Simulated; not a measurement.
Pulling on the P1–P2 bond in P2 (multiplicity 1 held). Energies count from the point at 1.889 Å.


Unrestricted levels (U-) break spin symmetry where that is lower. Active spaces are followed from rest. Curves can end on different states.

Frozen-core correlation.

Codes used: unnamed code (Gaussian basis) for Hartree–Fock, density functionals and correlated methods.

Task: Estimate the energy at R = 7.558 Å that FIC-MRCISD+Q on CASSCF(10,8)/cc-pV(D+d)Z returns for this input.

Result: 90.8 kcal/mol

Task: Estimate the energy at R = 7.558 Å that U-MP2/cc-pV(D+d)Z returns for this input.

Result: 76.1 kcal/mol

Task: Predict the energy at R = 7.558 Å from SC-NEVPT2 on CASSCF(10,8)/cc-pV(D+d)Z.

Result: 93.3 kcal/mol

Doubts at one or more of the structures used: a spin-contaminated determinant (U-MP2/cc-pV(D+d)Z).

The program is a quantum-chemistry and plane-wave code.
